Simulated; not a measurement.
Bulk modulus B0 (GPa) of solids drawn from the class of elemental solids other than molecular ones, at two levels: PBE (PAW), and PBEsol (plane waves, PAW).

| solid | PBE | PBEsol | shift (%) |
|---|---|---|---|
| hcp Be | 123 | 124 | +0.8 |
| fcc Ir | 347 | 386 | +11.2 |
| diamond-structure Ge | 59.0 | 66.9 | +13.4 |
| hcp Co | 215 | 242 | +12.6 |
| hcp Tl | 26.2 | 36.0 | +37 |
| body-centred tetragonal In | 35.5 | 44.9 | +26 |
| hcp Mg | 36.0 | 37.3 | +3.6 |
| bcc Na | 7.77 | 7.88 | +1.4 |
| bcc W | 303 | 322 | +6.3 |
| fcc Sr | 11.6 | 12.4 | +6.9 |

The shifts run from +0.8 % to +37 %, with a median of +9.1 %.

Over all 10 rows PBEsol is the larger in 10.

The program's runs of these crystals have no spin polarisation, but for hcp Co.

Density-functional runs with spin start from parallel moments for hcp Co.

Spin–orbit coupling is left out, also for the solids with elements from indium on (fcc Ir, hcp Tl, body-centred tetragonal In, bcc W); its size isn't shown.

Each level is taken at its own relaxed cell. Caveats: PBE makes the cell of hcp Tl about a tenth larger than the published one, an overestimate of the functional itself, which goes with its low bulk modulus there; the gap of the solid is closed in this run (diamond-structure Ge). The program's density-functional and Hartree–Fock values are scalar-relativistic unless marked +SOC, with PAW data made under PBE.
